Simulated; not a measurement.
# H4PSi (charge -1), SMILES [SiH2-]P: a rigid scan of one bond length

With the program's Python interface.

Typed at the interpreter:
```pycon
>>> import dft as az
>>> import numpy as np
>>> molecule = (
...     az.Crystal.molecule()
...     .atom("Si", (-1.0518, -0.164, 0.4022))
...     .atom("P", (1.1308, 0.2043, 0.6041))
...     .atom("H", (-1.7272, 1.1542, 0.3194))
...     .atom("H", (-1.256, -0.8797, -0.8813))
...     .atom("H", (1.5695, -1.0871, 0.2305))
...     .atom("H", (1.3347, 0.7724, -0.6749))
... )
>>> symbols = [site.symbol for site in molecule.cartesian_sites]
>>> start = np.array([site.position_ang for site in molecule.cartesian_sites])
>>> axis = (start[4] - start[1]) / np.linalg.norm(start[4] - start[1])
>>> moving = [4]
>>> lengths, energies = [1.244, 1.301, 1.358, 1.414, 1.471, 1.527, 1.584, 1.669], []
>>> for length in lengths:
...     xyz = start.copy()
...     xyz[moving] += (length - np.linalg.norm(start[4] - start[1])) * axis
...     point = az.Crystal.molecule()
...     for symbol, place in zip(symbols, xyz):
...         point = point.atom(symbol, place.tolist())
...     base = (
...         point.calculation()
...         .basis(gaussian="def2-SVP")
...         .functional("hf")
...         .charge(-1)
...     )
...     report = base.run(threads=1).report
...     energies.append(report["free_energy_ev"])
...     print(f"r = {length:6.3f} A  E = {energies[-1]:.5f} eV  <S^2> = {abs(report['mean_field']['state']['spin_squared']):.3f}")
...
r =  1.244 A  E = -17190.38177 eV  <S^2> = 0.000
r =  1.301 A  E = -17190.64781 eV  <S^2> = 0.000
r =  1.358 A  E = -17190.78834 eV  <S^2> = 0.000
r =  1.414 A  E = -17190.83229 eV  <S^2> = 0.000
r =  1.471 A  E = -17190.80377 eV  <S^2> = 0.000
r =  1.527 A  E = -17190.72108 eV  <S^2> = 0.000
r =  1.584 A  E = -17190.59518 eV  <S^2> = 0.000
r =  1.669 A  E = -17190.35231 eV  <S^2> = 0.000
>>> fit = np.polynomial.Polynomial.fit(lengths, np.array(energies) - min(energies), 4).convert()
>>> roots = [r.real for r in fit.deriv().roots() if abs(r.imag) < 1e-9 and fit.deriv(2)(r.real) > 0]
>>> r_e = min(roots, key=lambda r: abs(r - lengths[int(np.argmin(energies))]))
>>> print(f"minimum of the fit at {r_e:.4f} A, force constant {fit.deriv(2)(r_e):.2f} eV/A^2")
minimum of the fit at 1.4177 A, force constant 22.39 eV/A^2
```

Notes:
- Total energies depend on the basis set; only differences at equal settings carry meaning.
- The rest of the molecule is held rigid at a force-field or estimated start geometry, and the basis set is modest; single-reference methods fail as a bond breaks.
- Hartree-Fock leaves correlation out, so bond, atomisation and ionisation energies come out well too low.
- The orbitals are restricted, so S² is zero by construction.
- Anions want diffuse functions, which this basis lacks.
- Run time: 3.5 s on 1 thread of Arm Neoverse N1, on a shared host, peak memory 0.16 GiB.
